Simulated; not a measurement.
Geometry (Å), basis cc-pV(T+d)Z:
```xyz
8

C      1.53628     0.57215     0.32255
C      0.05199     0.83817     0.12504
S     -0.85436    -0.66618    -0.25129
H     -1.61384    -0.85876     0.86583
H     -0.11398     1.50680    -0.72768
H      2.07101     1.53091     0.40205
H      1.72829     0.03199     1.26075
H      2.06868    -0.01404    -0.46583
```

Output of a run of the program:

```
WARN dft: RAYON_NUM_THREADS=4 ignored (pool sized by the plan → 4); use --threads N
Functional definition: HF
integrals: 0.10 GiB planned
368 factors; integrals over basis functions are off by at most 1.3e0 eV
434 factors; integrals over basis functions are off by at most 7.4e-1 eV
mean field: 0.35 GiB planned
mean field evaluation 1: about -12954.7814 eV, gradient 2.0e1 eV
mean field evaluation 2: about -12956.1559 eV, gradient 6.5e0 eV
mean field evaluation 4: about -12956.3484 eV, gradient 7.5e-1 eV
mean field evaluation 8: about -12956.3536 eV, gradient 1.1e-6 eV
mean field -12956.35364709 eV, -476.1372143988 hartree, gradient 1.1e-6 eV, S^2 0.000000; 0 other end points of the search recorded, 0 dependent functions left out
7 core orbitals not correlated
reference -12956.35364709 eV, -476.1372143988 hartree; 10, 10 occupied and 152, 152 virtual orbitals, 434 factors
second order -14.95815884 eV of doubles, -0.00000000 eV of singles
Total energy: -12971.31180594 eV, -476.6869165972 hartree
```

Question: Write an input that produces this run.

Answer: One answer among several that fit: 
```yaml
crystal:
  periodic: [false, false, false]
  atoms:
    - {symbol: C, position_ang: [1.53627673, 0.57214827, 0.32255110]}
    - {symbol: C, position_ang: [0.05198928, 0.83817034, 0.12503813]}
    - {symbol: S, position_ang: [-0.85436042, -0.66617625, -0.25128999]}
    - {symbol: H, position_ang: [-1.61383760, -0.85876183, 0.86582543]}
    - {symbol: H, position_ang: [-0.11397751, 1.50680258, -0.72768466]}
    - {symbol: H, position_ang: [2.07101338, 1.53091325, 0.40204664]}
    - {symbol: H, position_ang: [1.72829395, 0.03199031, 1.26074749]}
    - {symbol: H, position_ang: [2.06867853, -0.01403613, -0.46583059]}
basis:
  gaussian:
    orbitals: cc-pV_T+d_Z.json
    fitting: {mean_field: def2-universal-jkfit, correlation: cc-pVTZ-RIFIT.json}
total_charge: -1
magnetization: {spin_polarized: false}
correlation: {method: mp2, electrons: outside_noble_gas}
``` A basis named .json is the Basis Set Exchange file of that set.

Keys are those of the program.
